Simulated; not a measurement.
Ideal-gas functions of C2H3ClO (`ClC1CO1`) at 400 K and 1 bar, from a frequency run at PBE0-D4/def2-TZVP.

Molar mass 78.5 g/mol, point group C1 (symmetry number 1), electronic degeneracy 1, moments of inertia 25.526, 126.059, 134.495 u Å². Harmonic wavenumbers (cm⁻¹, unscaled): 352, 388, 673, 882, 951, 1030, 1099, 1156, 1172, 1295, 1368, 1518, 3119, 3180, 3219.

Use S(trans) = R[1.5 ln M + 2.5 ln T − 1.1517]; rotational temperatures θ = 24.2544 K / I; S(rot) = R[ln(√π/σ · √(T³/θAθBθC)) + 1.5]; for each mode x = 1.438777 ν̃/T, S = R[x/(eˣ − 1) − ln(1 − e⁻ˣ)] and H = RT x/(eˣ − 1); 1 cm⁻¹ = 0.0119627 kJ/mol; R = 8.31446 J/(mol·K).

Problem. By hand: the entropy, in J/(mol·K).

Solution. Translation 169.4. Rotation: θ = 0.9502, 0.1924, 0.1803 K, giving 106.1. Vibration, mode by mode: 6.89, 6.19, 2.74, 1.51, 1.24, 0.98, 0.80, 0.68, 0.65, 0.45, 0.36, 0.23, 0.00, 0.00, 0.00, in all 22.7. Electronic 0.0. Sum 298.2 J/(mol·K).

Problem. By hand: H − E and G − E in kJ/mol, counted from the electronic energy.

Solution. Zero-point energy ½ × 21402 × 0.0119627 = 128.0; thermal vibration 6.2; translation, rotation and pV give 4 RT = 13.3. H − E = 147.5 kJ/mol, and G − E = 147.5 − 400 × 298.2/1000 = 28.2 kJ/mol.

Vibration gives 8 % of the entropy. The sum counts one conformer and one mirror image; others add a mixing term.

Wall-clock times of runs on this molecule (7 atoms): PBE0-D4/def2-TZVP relaxation, 11 s; PBE0-D4/def2-TZVP vibrational analysis, 45 s. They ran on 4 threads (processor not recorded). The program was a development build.
